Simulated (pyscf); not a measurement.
`[OH][SiH2][O][In]([OH])[OH]` + `[H][H]` → `[OH][SiH3]` + `[OH][In]([OH])[OH]`, a multi-bond step (singlet surface; In–O, H–H, O–Si broken, H–O, In–O, H–Si formed). PySCF, gas phase, ωB97X-D3(BJ)/def2-SVP geometries. Energies in kcal/mol from the separated reactants.

AM1 to PM7: differences of heats of formation from MOPAC, which are fitted to 298 K values and so differ in kind from electronic energies by zero-point and thermal terms. 

**Question.** In single points PM6 puts the saddle at 45.4 kcal/mol and the reaction energy at +53.2 kcal/mol. Should these be trusted to within a few kcal/mol? Compare with ωB97M-D3(BJ)/def2-TZVP.

**Answer.** ωB97M-D3(BJ)/def2-TZVP gives ΔE‡ = 36.1 kcal/mol and ΔE = +30.7 kcal/mol. PM6 lies 9.3 kcal/mol over it in the barrier and 22.6 kcal/mol over it in the reaction energy, so on this step it does not hold to within 3.0 kcal/mol. At PM6 this geometry lies under one side, so its ΔE‡ may be no barrier of that level. ωB97M-D3(BJ)/def2-TZVP has limits of its own. On the reactant side the descent ends in an adduct with a In–O, In–Si contact (not fully relaxed), 0.9 kcal/mol under the separated species and 37.8 kcal/mol under the saddle at ωB97X-D3(BJ)/def2-TZVP. On the product side the descent ends in an adduct with a In–O, O–Si contact, 21.6 kcal/mol under the separated species and 23.5 kcal/mol under the saddle at ωB97X-D3(BJ)/def2-TZVP. What is counted as formed (In–O) is already present as a longer contact in the free reactant, before H₂ comes near. What is counted as broken (In–O, O–Si) persists as a longer contact in the product adduct; parting that adduct is a step of its own. At the saddle there is also a short H–Si contact that neither side keeps. HO–SiH₂–O–In(OH)–OH is closed into a four-membered ring by a dative In–O contact; In and Si are close only because they face each other across that ring. This is the saddle that the search found; another between the same sides may lie lower. In the def2 sets elements past Kr carry core potentials, without spin-orbit coupling.
